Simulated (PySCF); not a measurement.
# One shape, several levels: SiH2F (SMILES F[SiH2])

We compute a comparison of 6 runs (UB3LYP/STO-3G, UPBE/STO-3G, USVWN5/STO-3G, UMP2/STO-3G, UCCSDT/STO-3G, FCI/STO-3G) of SiH2F. 

The results are computed with PySCF 2.14.0.

8 further runs of the same task are left out: 8 set aside as unsound or not needed.

**1. The molecule**

SiH2F has 4 atoms, charge 0, and is taken as a doublet. SMILES: `F[SiH2]`. The Si2–H3 distance was set to 2.606 Å, away from the relaxed value. At this shape a bond of the SMILES string is far longer than usual.

Bond lengths: F1–Si2 1.621 Å, Si2–H4 1.448 Å. Angles: F1–Si2–H4 104.7°.

**2. A single-point energy at UB3LYP/STO-3G (run 1)**

Input file input.py:

```python
from pyscf import gto, dft

system = gto.M(
    atom='F 2.083814 -0.107212 -0.413694; Si 0.756074 -1.019672 -0.235054; H -1.219930 0.678520 -0.261640; H 1.014714 -1.815892 0.945836',
    spin=1,
    verbose=3,
    max_memory=1860,
    basis='sto-3g',
)

mf = dft.UKS(system)
mf.xc = 'b3lyp'
mf.conv_tol = 1e-10
mf.grids.level = 5
mf.kernel()
if not mf.converged:
    mf = mf.newton().run(mf.mo_coeff, mf.mo_occ)

e_final = mf.e_tot
print('E = %.10f Eh' % e_final)
```

The run is started by

```sh
$ OMP_NUM_THREADS=1 python input.py
```

The log of the run:

```text
converged SCF energy = -385.539416534968  <S^2> = 0.81455258  2S+1 = 2.0635431
E = -385.5394165350 Eh
```

It took 4.2 s on 1 thread of Arm Neoverse V2, shared host; peak memory 0.19 GiB.

**3. The energy at UPBE/STO-3G (run 2)**

Input file run.py:

```python
from pyscf import gto, dft

mol = gto.M(
    atom='''
F    2.083814  -0.107212  -0.413694
Si   0.756074  -1.019672  -0.235054
H   -1.219930   0.678520  -0.261640
H    1.014714  -1.815892   0.945836
''',
    basis='sto-3g',
    max_memory=1860,
    spin=1,
    verbose=4,
)

mf = dft.UKS(mol)
mf.xc = 'pbe'
mf.conv_tol = 1e-10
mf.grids.level = 5
mf.kernel()
if not mf.converged:
    mf = mf.newton().run(mf.mo_coeff, mf.mo_occ)

energy = mf.e_tot
print(f'total energy: {energy:.8f} hartree')
```

The run is started by

```sh
$ OMP_NUM_THREADS=1 python run.py
```

The log of the run:

```text
PySCF version 2.14.0

[... 105 lines left out ...]
converged SCF energy = -385.279910678899  <S^2> = 0.80404138  2S+1 = 2.0533304
total energy: -385.27991068 hartree
```

Run time: 3.6 s. Hardware: 1 thread of Arm Neoverse V2, shared host; peak memory 0.19 GiB.

**4. A single-point energy at USVWN5/STO-3G (run 3)**

Input file run.py:

```python
from pyscf import gto, dft

molecule = gto.M(
    atom='''
F      3.937838    -0.202601    -0.781768
Si     1.428773    -1.926901    -0.444188
H     -2.305334     1.282217    -0.494428
H      1.917532    -3.431539     1.787371
''',
    max_memory=1860,
    spin=1,
    charge=0,
    verbose=4,
    basis='sto-3g',
    unit='bohr',
)

mf = dft.UKS(molecule, xc='svwn')
mf.grids.level = 5
mf.conv_tol = 1e-10
mf.kernel()
if not mf.converged:
    mf = mf.newton().run(mf.mo_coeff, mf.mo_occ)

etot = mf.e_tot
print(f'total energy: {etot:.8f} hartree')
```

The run is started by

```sh
$ OMP_NUM_THREADS=1 python run.py
```

The log of the run:

```text
PySCF version 2.14.0

[... 104 lines left out ...]
converged SCF energy = -383.667438196526  <S^2> = 0.78935742  2S+1 = 2.0389776
total energy: -383.66743820 hartree
```

Run time: 2 s. Hardware: 1 thread of Arm Neoverse V2, shared host; peak memory 0.14 GiB.

Runs 4 to 5 aren't shown in full; the table further down has their settings and results.

**5. A single-point energy at FCI/STO-3G (run 6)**

Input file geometry.xyz:

```xyz
4
FH2Si
F      2.083814    -0.107212    -0.413694
Si     0.756074    -1.019672    -0.235054
H     -1.219930     0.678520    -0.261640
H      1.014714    -1.815892     0.945836
```

Input file calc.py:

```python
from pyscf import gto, mcscf

system = gto.M(
    atom='geometry.xyz',
    basis='sto-3g',
    verbose=3,
    max_memory=1860,
    spin=1,
)

myscf = system.ROHF()
myscf.conv_tol = 1e-10
myscf.kernel()
if not myscf.converged:
    myscf = myscf.newton().run(myscf.mo_coeff, myscf.mo_occ)

cas = mcscf.CASCI(myscf, myscf.mo_coeff.shape[-1] - 6, (system.nelec[0] - 6, system.nelec[1] - 6))  # full CI above the frozen core
cas.fix_spin_(ss=0.75)
cas.kernel()
e_tot = cas.e_tot
print('E(%s) = %.9f' % ('FCI', e_tot))
```

The run is started by

```sh
$ OMP_NUM_THREADS=1 python calc.py
```

The log of the run:

```text
converged SCF energy = -384.6301255471
CASCI E = -384.706282903458  E(CI) = -42.2433686706598  S^2 = 0.7500000
E(FCI) = -384.706282903
```

Wall time 1.1 s (1 thread of Arm Neoverse V2, shared host); peak memory 0.12 GiB.

**6. Overview of the runs**

| run | level | integration grid | frozen core orbitals | energy (Eh) | dipole moment (D) of the reference | HOMO energy (eV) | LUMO energy (eV) | wall time |
| --- | --- | --- | --- | --- | --- | --- | --- | --- |
| 1 | UB3LYP/STO-3G | 5 | – | -385.539417 | 0.96 | -2.81 | 0.86 | 4.2 s |
| 2 | UPBE/STO-3G | 5 | – | -385.279911 | 1.09 | -1.62 | 0.23 | 3.6 s |
| 3 | USVWN5/STO-3G | 5 | – | -383.667438 | 1.15 | -1.45 | 0.12 | 2 s |
| 4 | UMP2/STO-3G | – | 6 | -384.681387 | 0.72 | -6.20 | 6.10 | 0.68 s |
| 5 | UCCSDT/STO-3G | – | 6 | -384.706072 | 0.72 | -6.20 | 6.10 | 1.6 s |
| 6 | FCI/STO-3G | – | 6 | -384.706283 | 0.62 | – | – | 1.1 s |

**7. Summary of results**

| quantity | value |
| --- | --- |
| run 6: total energy | -384.70628 Eh |
| run 6: dipole moment (Hartree–Fock density) | 0.62 D |
| run 6: correlation energy (6 core orbitals frozen) | -76.2 mEh |

What this shows: Against full CI in this basis: UMP2 +24.9 mEh; UCCSDT +0.2 mEh. Over runs 1, 2, 3 the dipole moment (its size) runs from 0.96 D (UB3LYP/STO-3G) to 1.15 D (USVWN5/STO-3G). Totals of different functionals can't be ranked against each other. In runs 1, 2, 3, 4, 5, 6 the basis is minimal, so the values are rough. Spin contamination of the reference: run 4 ⟨S²⟩ = 0.95, run 5 ⟨S²⟩ = 0.95. All runs together took 13 s, the longest 4.2 s.
